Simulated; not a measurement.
The first iterations of a band of C₂H₄OS (8 atoms, charge 0, multiplicity 1).

Computed with an electronic-structure code, RKS PBE-D4/cc-pVDZ.

* movable images: 5
* climbing image: yes
* spring: 5.0 eV/Å²
* optimiser: quadratic models (default)
* start path: through a guess of the saddle point
* force threshold: 0.05 eV/Å
* iteration limit: 60
* end points: relaxed

Initial state:

```xyz
8
Properties=species:S:1:pos:R:3
C 0.143 0.968 -0.063
C -0.071 -0.512 -0.195
O -0.064 -1.116 1.012
S -0.294 -1.347 -1.607
H 1.099 1.162 0.466
H -0.662 1.406 0.565
H 0.153 1.455 -1.051
H -0.212 -2.072 0.817
```

Final state:

```xyz
8
Properties=species:S:1:pos:R:3
C 0.172 1.046 -0.041
C 0.126 -0.427 0.307
O 0.550 -0.915 1.334
S -0.684 -1.422 -1.005
H 0.907 1.550 0.613
H -0.830 1.490 0.136
H 0.426 1.204 -1.107
H -0.574 -2.582 -0.292
```

| iteration | highest image above the first end (eV) | largest band force component (eV/Å) |
| --- | --- | --- |
| 1 | 1.377 | 5.296 |
| 2 | 0.906 | 3.265 |
| 3 | 1.195 | 13.453 |
| 4 | 0.845 | 3.511 |

Task: Does the band converge within its limit, and where does its top end?

Result: It converged. It ended after 13 iterations with the highest image 0.905 eV above the first end. A vibrational analysis at the climbing image gives 2 clearly imaginary modes (1459i, 46i cm⁻¹): a point of higher order, so a lower path passes nearby. The orbitals stay closed-shell, which can raise the energy where a bond breaks towards radicals; this wasn't checked here.

Run time: 74 s on 1 thread of Intel(R) Xeon(R) 6975P-C (Granite Rapids), with other jobs on the host, peak memory 0.13 GiB.
